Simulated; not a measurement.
Geometry (Å), basis def2-TZVP:
```xyz
9

C      0.00215     0.86797     0.00149
C      0.75058    -0.43584    -0.00746
C     -0.75273    -0.43214     0.00597
H      0.01172     1.45363     0.91079
H     -0.00451     1.45679    -0.90579
H      1.25028    -0.72913    -0.92080
H      1.26651    -0.73229     0.89578
H     -1.25389    -0.72608     0.91830
H     -1.27011    -0.72292    -0.89828
```

Output of a run of the program:

```
WARN dft: RAYON_NUM_THREADS=4 ignored (pool sized by the plan → 4); use --threads N
Functional definition: wB97X-V
integrals: 0.05 GiB planned
804 factors; their error is unknown
integrals: 0.09 GiB planned
261 factors; integrals over basis functions are off by at most 3.9e-7 eV
mean field: 0.58 GiB planned
mean field evaluation 1: about -3204.9173 eV, gradient 3.9e1 eV
mean field evaluation 2: about -3206.4498 eV, gradient 2.9e1 eV
mean field evaluation 4: about -3208.3491 eV, gradient 2.5e-1 eV
mean field evaluation 8: about -3208.3323 eV, gradient 5.5e-1 eV
mean field evaluation 16: about -3208.3328 eV, gradient 3.0e-5 eV
mean field -3208.33275904 eV, -117.9040542085 hartree, gradient 3.0e-5 eV, S^2 0.000000; 0 other end points of the search recorded, 0 dependent functions left out
the calculation of the forces begins
reference -3208.33275734 eV, -117.9040541464 hartree; 12, 12 occupied and 117, 117 virtual orbitals, 804 factors
relax step   1: F+E_penalty+E_count = -3208.33275904 eV  Δ(F+E_penalty+E_count) = +0.000e0 eV  max|allowed force component| = 1.345e-1 eV/Å  Δτ_max = 0.0000 Å  (28 SCF iters, accepted)
these checks for a lower state are left out or cut short: starts, cluster_reference, orbital_swaps, neighbouring_geometries, increment
integrals: 0.05 GiB planned
804 factors; their error is unknown
integrals: 0.09 GiB planned
261 factors; integrals over basis functions are off by at most 3.9e-7 eV
mean field: 0.58 GiB planned
mean field -3208.33358951 eV, -117.9040847280 hartree, gradient 1.5e-5 eV, S^2 0.000000; 0 other end points of the search recorded, 0 dependent functions left out
the calculation of the forces begins
reference -3208.33358782 eV, -117.9040846658 hartree; 12, 12 occupied and 117, 117 virtual orbitals, 804 factors
relax step   2: F+E_penalty+E_count = -3208.33358951 eV  Δ(F+E_penalty+E_count) = -8.305e-4 eV  max|allowed force component| = 3.653e-2 eV/Å  Δτ_max = 0.0025 Å  (31 SCF iters, accepted)
these checks for a lower state are left out or cut short: starts, cluster_reference, orbital_swaps, neighbouring_geometries, increment
integrals: 0.05 GiB planned
804 factors; their error is unknown
integrals: 0.09 GiB planned
261 factors; integrals over basis functions are off by at most 3.9e-7 eV
mean field: 0.58 GiB planned
mean field evaluation 32: about -3208.3336 eV, gradient 1.5e-5 eV
mean field -3208.33364905 eV, -117.9040869159 hartree, gradient 1.5e-5 eV, S^2 0.000000; 0 other end points of the search recorded, 0 dependent functions left out
the calculation of the forces begins
reference -3208.33364736 eV, -117.9040868537 hartree; 12, 12 occupied and 117, 117 virtual orbitals, 804 factors
relax step   3: F+E_penalty+E_count = -3208.33364905 eV  Δ(F+E_penalty+E_count) = -5.954e-5 eV  max|allowed force component| = 2.703e-4 eV/Å  Δτ_max = 0.0009 Å  (31 SCF iters, accepted)
integrals: 0.05 GiB planned
804 factors; their error is unknown
integrals: 0.09 GiB planned
261 factors; integrals over basis functions are off by at most 3.9e-7 eV
mean field: 0.58 GiB planned
mean field -3208.33364905 eV, -117.9040869159 hartree, gradient 1.5e-5 eV, S^2 0.000000; 1 other end points of the search recorded, 0 dependent functions left out
the calculation of the forces begins
reference -3208.33364736 eV, -117.9040868537 hartree; 12, 12 occupied and 117, 117 virtual orbitals, 804 factors
Total energy: -3208.33364736 eV, -117.9040868537 hartree
Atom 0 at     0.002148     0.867222     0.001489 Å, force    -0.000001    -0.000270    -0.000000 eV/Å
Atom 1 at     0.749934    -0.435456    -0.007457 Å, force    -0.000225     0.000139     0.000002 eV/Å
Atom 2 at    -0.752082    -0.431760     0.005967 Å, force     0.000226     0.000138    -0.000002 eV/Å
Atom 3 at     0.011743     1.452520     0.913996 Å, force    -0.000001    -0.000217    -0.000051 eV/Å
Atom 4 at    -0.004541     1.455690    -0.909002 Å, force    -0.000000    -0.000217     0.000050 eV/Å
Atom 5 at     1.249302    -0.728568    -0.924000 Å, force    -0.000187     0.000107     0.000053 eV/Å
Atom 6 at     1.265587    -0.731738     0.898994 Å, force    -0.000188     0.000108    -0.000049 eV/Å
Atom 7 at    -1.252903    -0.725540     0.921503 Å, force     0.000188     0.000107    -0.000053 eV/Å
Atom 8 at    -1.269188    -0.722369    -0.901491 Å, force     0.000189     0.000106     0.000050 eV/Å
Dipole moment:     0.000000     0.000000     0.000000 e Å
```

### Question
Write an input that produces this run.

### Answer
This is not unique; one that fits is 
Input:
```yaml
crystal:
  periodic: [false, false, false]
  atoms:
    - {symbol: C, position_ang: [0.00214948, 0.86797098, 0.00149051]}
    - {symbol: C, position_ang: [0.75058129, -0.43583539, -0.00746307]}
    - {symbol: C, position_ang: [-0.75273077, -0.43213559, 0.00597256]}
    - {symbol: H, position_ang: [0.01171755, 1.45362880, 0.91078734]}
    - {symbol: H, position_ang: [-0.00451006, 1.45678848, -0.90578946]}
    - {symbol: H, position_ang: [1.25028356, -0.72912596, -0.92080071]}
    - {symbol: H, position_ang: [1.26651116, -0.73228564, 0.89577609]}
    - {symbol: H, position_ang: [-1.25388730, -0.72608269, 0.91830178]}
    - {symbol: H, position_ang: [-1.27011491, -0.72292301, -0.89827503]}
basis:
  gaussian:
    orbitals: def2-TZVP
hamiltonian:
  xc: {name: wB97X-V}
relax: {f_tol: 0.003, max_steps: 100}
```
